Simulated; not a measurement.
A nudged elastic band was laid between two geometries of CHO2 (4 atoms, charge -1, multiplicity 1).

The calculation used an electronic-structure code, RKS revPBE-D4/def2-mTZVP.

* movable images: 7
* climbing image: yes
* spring: 5.0 eV/Å²
* optimiser: quadratic models (default)
* start path: through a guess of the saddle point
* force threshold: 0.05 eV/Å
* iteration limit: 60
* end points: relaxed

Image 0:

```xyz
4
Properties=species:S:1:pos:R:3
O -0.020 0.341 1.257
C 0.635 -0.362 0.465
O 0.083 -0.299 -0.906
H -0.698 0.319 -0.816
```

Image 8:

```xyz
4
Properties=species:S:1:pos:R:3
O 0.237 0.221 1.558
C 0.512 -0.264 0.471
O -0.553 0.255 -0.624
H -0.197 -0.213 -1.405
```

(1) Which bonds break or form, and what moves?

(2) Give the energies along the band, and the barrier.

(3) What is the geometry of the highest image?

(4) What are the harmonic wavenumbers there?

Answers

(1) No bond is made or broken. The dihedral O1–C2–O3–H4 goes from 0 to 180°.

(2) The forces met the threshold. The highest image is number 4 of 0 to 8, 39.5 kJ/mol above the first end and 30.7 kJ/mol above the last; the last end lies 8.7 kJ/mol above the first. A vibrational analysis at the climbing image gives one clearly imaginary mode, 435i cm⁻¹: a first-order saddle point. Limits of this set-up: an anion without diffuse functions.

| image | path coordinate (Å) | energy (kJ/mol) | dihedral O1–C2–O3–H4 (°) |
| --- | --- | --- | --- |
| 0 | 0.00 | 0.0 | 0 |
| 1 | 0.21 | 8.7 | 18 |
| 2 | 0.42 | 23.6 | 39 |
| 3 | 0.62 | 35.1 | 64 |
| 4 | 0.83 | 39.5 | 88 |
| 5 | 1.04 | 35.1 | 112 |
| 6 | 1.26 | 24.8 | 135 |
| 7 | 1.47 | 13.9 | 157 |
| 8 | 1.68 | 8.7 | 180 |

(3) 
```xyz
4
Properties=species:S:1:pos:R:3
O 0.064 0.124 1.515
C 0.764 -0.017 0.553
O -0.300 -0.505 -0.881
H -0.529 0.397 -1.188
```

(4) 435i, 267, 537, 704, 1745, 3615 cm⁻¹.

Time of the run: 2.4 min on 1 thread of AMD EPYC (Zen 3) (shared host), peak memory 0.12 GiB.
